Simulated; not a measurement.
Species: Br, charge 0, multiplicity 2.

Basis-set convergence of Hartree-Fock and CCSD(T) correlation energies (hartree) with the program. Cores are frozen in the correlated levels unless marked. Open shells are spin-unrestricted. Spin-orbit coupling is left out. The frozen core is the preceding noble-gas configuration, with the filled d and f shells of earlier blocks. Non-relativistic.

```json
[
 {"basis": "aug-cc-pVDZ", "functions": "36", "E(HF)": "-2572.37078", "E(corr, CCSD(T))": "-0.11501"},
 {"basis": "aug-cc-pVTZ", "functions": "59", "E(HF)": "-2572.44550", "E(corr, CCSD(T))": "-0.16080"},
 {"basis": "aug-cc-pVQZ", "functions": "93", "E(HF)": "-2572.44809", "E(corr, CCSD(T))": "-0.17519"}
]
```

Extrapolating the two largest sets (X = 3 and 4) as X^-3: E(corr) = (64·(-0.17519) - 27·(-0.16080))/37 = -0.1857 Eh, an estimate of the basis-set limit. The largest set recovers 94.3 % of it, the smallest 61.9 %.
